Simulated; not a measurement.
One start relaxed at several levels (unnamed code in def2-TZVP; correlated levels with the program's default frozen cores; r2SCANh unrestricted, CAM-B3LYP unrestricted, MP2 restricted, CCSD(T) restricted): AlH3, multiplicity 1.

```xyz
4

Al    -0.0174    -0.0320     0.0042
H      0.6512    -0.4216     1.3427
H     -0.3125     1.5111    -0.2738
H     -0.3214    -1.0576    -1.0731
```
Charge 0, spin multiplicity 1.

MP2 started from a stationary point reached with r2SCANh/def2-TZVP; CCSD(T) started from a stationary point reached with r2SCANh/def2-TZVP. Bonds are judged by distance (1.2 times the sum of covalent radii, 1.32 for bridging hydrogen, 1.5 where pieces are held stiffly; atoms across a flat four-ring of two O, N, S or halogen bridges, and doubly bridged s-block atoms, are not joined).

| level | first stationary point | lowering from it (kcal/mol) | final structure | point group | Al–H bonds (Å) | lowest mode (cm⁻¹) | rough cost (core-s, shared machine) |
|---|---|---|---|---|---|---|---|
| r2SCANh | minimum | 0.0 | same bonds, trigonal planar | D3h | 1.582 | 709 | 20 |
| CAM-B3LYP | minimum | 0.0 | same bonds, trigonal planar | D3h | 1.576 | 720 | 20 |
| MP2 | minimum | 0.0 | same bonds, trigonal planar | D3h | 1.577 | 734 | 8 (from a pre-relaxed start) |
| CCSD(T) | minimum | 0.0 | same bonds, trigonal planar | D3h | 1.581 | 719 | 20 (from a pre-relaxed start) |

No other multiplicity that converged ends lower.
r2SCANh, CAM-B3LYP: At the end point <S²> = 0.00.
